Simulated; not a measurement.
Job for the program: FCI/6-31G on AlCl, a point of a bond scan (R = 8.641 Å).

Input:
```yaml
crystal:
  periodic: [false, false, false]
  atoms:
    - {symbol: Al, position_ang: [-0.00000000, -0.00000000, -1.22410432]}
    - {symbol: Cl, position_ang: [0.00000000, 0.00000000, 7.41663208]}
basis:
  gaussian:
    orbitals: 6-31G
magnetization: {spin_polarized: false}
correlation: {method: fci, electrons: outside_noble_gas}
```

It printed:

```
WARN dft: RAYON_NUM_THREADS=1 ignored (pool sized by the plan → 1); use --threads N
Functional definition: HF
integrals: 0.00 GiB planned
452 factors; integrals over basis functions are off by at most 3.5e-8 eV
mean field: 0.06 GiB planned
mean field evaluation 1: about -19080.4841 eV, gradient 1.8e1 eV
mean field evaluation 2: about -19080.4841 eV, gradient 1.8e1 eV
mean field evaluation 4: about -19081.1778 eV, gradient 1.1e1 eV
mean field evaluation 8: about -19081.6595 eV, gradient 1.2e-2 eV
mean field evaluation 16: about -19081.6394 eV, gradient 1.1e0 eV
mean field evaluation 32: about -19081.4213 eV, gradient 3.1e0 eV
mean field evaluation 64: about -19080.7685 eV, gradient 7.9e0 eV
mean field evaluation 96: about -19081.6652 eV, gradient 2.4e-2 eV
mean field evaluation 128: about -19081.6649 eV, gradient 3.8e-2 eV
mean field evaluation 160: about -19081.6648 eV, gradient 1.5e-1 eV
mean field -19081.66539434 eV, -701.2382692245 hartree, gradient 2.0e-6 eV, S^2 0.000000; 6 other end points of the search recorded, 0 dependent functions left out; unrestricted orbitals would lower it
unrestricted determinant -19083.26822565 eV, -701.2971721888 hartree, S^2 1.0006
10 core orbitals not correlated
reference -19081.66539434 eV, -701.2382692245 hartree; 5, 5 occupied and 11, 11 virtual orbitals, 452 factors
configuration interaction: 1.51 GiB planned
state -19084.90848645 eV, -701.3574506614 hartree
Total energy: -19084.90848645 eV, -701.3574506614 hartree
```

The calculation finished and met its thresholds.

Cost: around 80 core-seconds (rough).
